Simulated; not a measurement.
The input, for the program:

```yaml
crystal:
  periodic: [false, false, false]
  atoms:
    - {symbol: Ge, position_ang: [0.000000, -0.018726, -0.003573]}
    - {symbol: H, position_ang: [0.000000, 0.598415, -1.073322]}
    - {symbol: H, position_ang: [0.000000, 0.751093, 1.330828]}
basis:
  gaussian: {orbitals: cc-pVDZ}
magnetization: {spin_polarized: false, initial_magnetization: 2}
correlation: {method: fic_mrcisd_q, electrons: outside_noble_gas, active_space: {window: {electrons: 6, orbitals: 6}, shells: [{species: Ge, l: s, shell: 4}, {species: Ge, l: p, shell: 4}, {species: H, l: s, shell: 1}]}}
```

```sh
$ dft run in.yaml --threads 1 --pin off --events-out ev --progress --plain --max-ram 2393MiB
```

**Question.** Roughly how long does this take on 1 thread of Arm Neoverse V1, shared host, and how much host memory?

**Answer.** 1.3 s wall and 0.1 GiB.

```
709 factors; integrals over basis functions are off by at most 1.8e-7 eV
mean field evaluation 1: about -56500.6058 eV, gradient 7.9e0 eV
mean field evaluation 2: about -56500.6177 eV, gradient 7.9e0 eV
mean field evaluation 4: about -56501.2021 eV, gradient 6.8e-1 eV
mean field evaluation 8: about -56501.2072 eV, gradient 5.7e-4 eV
mean field -56501.20718748 eV, -2076.3810662461 hartree, gradient 2.1e-6 eV, S^2 2.000000; 0 other end points of the search recorded, 0 dependent functions left out
reference -56501.20718748 eV, -2076.3810662461 hartree; 18, 16 occupied and 19, 21 virtual orbitals, 709 factors
state -56501.98476727 eV, -2076.4096417764 hartree
contracted CI cycle   1: correlation 0.00000000 eV, 0.0000000000 hartree, residual 9.61e0 eV
contracted CI cycle   2: correlation -1.60661661 eV, -0.0590420713 hartree, residual 1.91e0 eV
contracted CI cycle   3: correlation -1.66845102 eV, -0.0613144441 hartree, residual 4.18e-1 eV
contracted CI cycle   4: correlation -1.67131980 eV, -0.0614198698 hartree, residual 1.06e-1 eV
contracted CI cycle   5: correlation -1.67151068 eV, -0.0614268846 hartree, residual 2.49e-2 eV
contracted CI cycle   6: correlation -1.67152196 eV, -0.0614272991 hartree, residual 6.21e-3 eV
contracted CI cycle   7: correlation -1.67152263 eV, -0.0614273238 hartree, residual 1.57e-3 eV
contracted CI cycle   8: correlation -1.67152268 eV, -0.0614273254 hartree, residual 4.31e-4 eV
state -56501.98476727 eV, -2076.4096417764 hartree; corrected -56503.71640201 eV, -2076.4732781792 hartree
Total energy: -56503.71640201 eV, -2076.4732781792 hartree
Checks for a lower state left out: starts, orbital_swaps
```

Natural occupations: 1.9868 1.9715 1.0017 1.0000 0.0270 0.0130.

For the same geometry and basis full CI lies 9.1 meV higher.
